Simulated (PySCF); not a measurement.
Compound: C2H3N3.
Bonds: C1–C2 (aromatic), C2–N3 (aromatic), N3–N4 (aromatic), N4–N5 (aromatic), C1–N5 (aromatic). Hydrogens: H6 on C1; H7 on C2; H8 on N3.

The calculation used PySCF 2.14.0, PBE0-D3(BJ)/def2-SVP geometry optimisation, gas phase.

Give the optimised bond lengths and angles.

```tsv
bond	length (pm)
C1–C2	137.7
C2–N3	135.1
N3–N4	133.0
N4–N5	128.9
C1–N5	135.7
C1–H6	108.7
C2–H7	108.6
N3–H8	101.3
```

A selection of angles:
```tsv
angle	degrees
C2–C1–N5	108.4
C2–C1–H6	129.6
N5–C1–H6	122.0
C1–C2–N3	103.1
C1–C2–H7	133.6
N3–C2–H7	123.3
C2–N3–N4	111.8
C2–N3–H8	128.7
N4–N3–H8	119.5
N3–N4–N5	107.4
C1–N5–N4	109.3
```

N5 (pyridine-type nitrogen) is bent (angle 109.3°). The 2 N–N bonds span 1.289 Å (N4–N5, aromatic) to 1.330 Å (N3–N4, aromatic), a spread of 0.041 Å. The 5 heavy atoms lie in one plane (0.000 Å rms). N4 (pyridine-type nitrogen) is bent (angle 107.4°). The 5-membered ring C1–C2–N3–N4–N5 has internal angles of 103.1° to 111.8°; it is planar, 0.00 Å rms from its mean plane, widest ring torsion 0°. N3 (pyrrole-type nitrogen) is planar (angles 128.7°, 119.5° and 111.8°, sum 360.0°, 0.00 Å off the plane of its three neighbours).

Point group: Cs (every atom within 0.08 Å of its image). Stationary, but not proved a minimum.

Timing: the PBE0-D3(BJ)/def2-SVP geometry optimisation behind this (8 atoms in its input) took 15 s (wall time) on one thread of Arm Neoverse V1, with a peak memory of 0.37 GiB. The host was shared with other jobs, which can slow a run.
